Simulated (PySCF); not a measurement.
**NEVPT2(3,3)/def2-SVP (density fitting with def2-universal-jkfit, max memory mb 1860) run of CH4BS (SMILES C[B]S)**

Aim: the vertical ionisation energy of CH4BS at NEVPT2(3,3)/def2-SVP (density fitting with def2-universal-jkfit, max memory mb 1860), from 2 runs. 

The calculation is run with PySCF 2.14.0.

## 1. The system as given

CH4BS: 7 atoms, total charge 0, spin state doublet. As SMILES, `C[B]S`. The coordinates come from a PBE0-D4/def2-TZVP relaxation. This is one conformer, not always the lowest.

Bond lengths: C1–B2 1.547 Å, B2–S3 1.759 Å, C1–H4 1.095 Å, C1–H5 1.095 Å, C1–H6 1.095 Å, S3–H7 1.346 Å. Angles: C1–B2–S3 128.0°, B2–C1–H4 109.7°, B2–C1–H5 114.7°, B2–C1–H6 109.7°, B2–S3–H7 99.1°, H4–C1–H5 108.3°, H4–C1–H6 105.7°, H5–C1–H6 108.3°.

## 2. A single-point energy at NEVPT2(3,3)/def2-SVP (density fitting with def2-universal-jkfit, max memory mb 1860)

Contents of job.py:

```python
from pyscf import gto, scf, mcscf, mrpt

molecule = gto.M(
    atom='''
C     -1.657668     0.858881    -0.302923
B      0.395898    -1.079978     0.455235
S      3.690446    -0.813338     0.100911
H     -2.985389    -0.013984    -1.629133
H     -0.931446     2.597618    -1.160103
H     -2.780732     1.372508     1.357579
H      4.384732    -3.050018     1.091884
''',
    verbose=3,
    basis='def2-svp',
    spin=1,
    max_memory=1860,
    unit='bohr',
)

mf = scf.ROHF(molecule)
mf = mf.density_fit(auxbasis='def2-universal-jkfit')
mf.max_cycle = 100
mf = mf.newton()
mf.kernel()

cas = mcscf.CASSCF(mf, 3, 3)
cas.fix_spin_(ss=0.75)
cas.natorb = True
cas.kernel()
e_pt2 = mrpt.NEVPT(cas).kernel()
e_tot = cas.e_tot + e_pt2
print('E(%s) = %.9f' % ('NEVPT2', e_tot))
```

Command:

```sh
OMP_NUM_THREADS=1 python job.py
```

The log of the run:

```text
converged SCF energy = -462.21484563875
CASSCF energy = -462.221429774916
CASCI E = -462.221429774916  E(CI) = -2.09750350601593  S^2 = 0.7500000
Sr    (-1)',   E = -0.00166630447045
Si    (+1)',   E = -0.00104179333752
Sijrs (0)  ,   E = -0.24096771642284
Sijr  (+1) ,   E = -0.01580007551239
Srsi  (-1) ,   E = -0.05311986287110
Srs   (-2) ,   E = -0.00969574492586
Sij   (+2) ,   E = -0.00144660070435
Sir   (0)' ,   E = -0.02676199705800
Nevpt2 Energy = -0.350500095302494
E(NEVPT2) = -462.571929870
```

Run time: 5.7 s. Hardware: 1 thread of Intel Xeon Platinum 8259CL at 2.50GHz (Skylake/Cascade Lake), shared host; peak memory 0.16 GiB.

## 3. The singlet cation at the same level

Contents of job.py:

```python
from pyscf import gto, mcscf, mrpt

mol = gto.Mole()
mol.atom = '''
C     -1.657668     0.858881    -0.302923
B      0.395898    -1.079978     0.455235
S      3.690446    -0.813338     0.100911
H     -2.985389    -0.013984    -1.629133
H     -0.931446     2.597618    -1.160103
H     -2.780732     1.372508     1.357579
H      4.384732    -3.050018     1.091884
'''
mol.basis = 'def2-svp'
mol.charge = 1
mol.unit = 'bohr'
mol.max_memory = 1860
mol.verbose = 3
mol.build()

mf = mol.RHF()
mf = mf.density_fit(auxbasis='def2-universal-jkfit')
mf.max_cycle = 100
mf.kernel()
if not mf.converged:
    mf = mf.newton().run(mf.mo_coeff, mf.mo_occ)

cas = mcscf.CASSCF(mf, 3, 2)
cas.fix_spin_(ss=0.0)
cas.natorb = True
cas.kernel()
e_pt2 = mrpt.NEVPT(cas).kernel()
energy = cas.e_tot + e_pt2
print(f'total energy: {energy:.8f} hartree')
```

Command:

```sh
OMP_NUM_THREADS=1 python job.py
```

The log of the run:

```text
converged SCF energy = -461.940266092692
CASSCF energy = -461.954854314412
CASCI E = -461.954854314412  E(CI) = -1.73551398040740  S^2 = 0.0000000
Sr    (-1)',   E = 0.00000000000750
Si    (+1)',   E = -0.00670139231618
Sijrs (0)  ,   E = -0.24899223527085
Sijr  (+1) ,   E = -0.01995916140226
Srsi  (-1) ,   E = -0.02870314783834
Srs   (-2) ,   E = -0.00395928489207
Sij   (+2) ,   E = -0.00287225881760
Sir   (0)' ,   E = -0.03236461031008
Nevpt2 Energy = -0.343552090839873
total energy: -462.29840641 hartree
```

It took 7.5 s on 1 thread of Intel Xeon Platinum 8259CL at 2.50GHz (Skylake/Cascade Lake), shared host; peak memory 0.16 GiB.

## 4. Outcome

Level: NEVPT2(3,3)/def2-SVP (density fitting with def2-universal-jkfit, max memory mb 1860).

```
                                             quantity          value
                          doublet CH4BS: total energy  -462.57193 Eh
  doublet CH4BS: dipole moment (Hartree–Fock density)         0.41 D
                         singlet cation: total energy  -462.29841 Eh
  singlet cation: HOMO energy (Hartree–Fock orbitals)      -17.40 eV
  singlet cation: LUMO energy (Hartree–Fock orbitals)       -6.27 eV
singlet cation: HOMO–LUMO gap (Hartree–Fock orbitals)       11.13 eV
   vertical ionisation energy (to the singlet cation)       7.443 eV
```

**Reading.** Removing an electron at fixed nuclei costs 7.44 eV (172 kcal/mol). Only the singlet of the ionised species was computed; a triplet could lie lower. Mulliken charges (singlet cation) of the mean-field density run from -0.24 on C1 to +0.48 on B2.
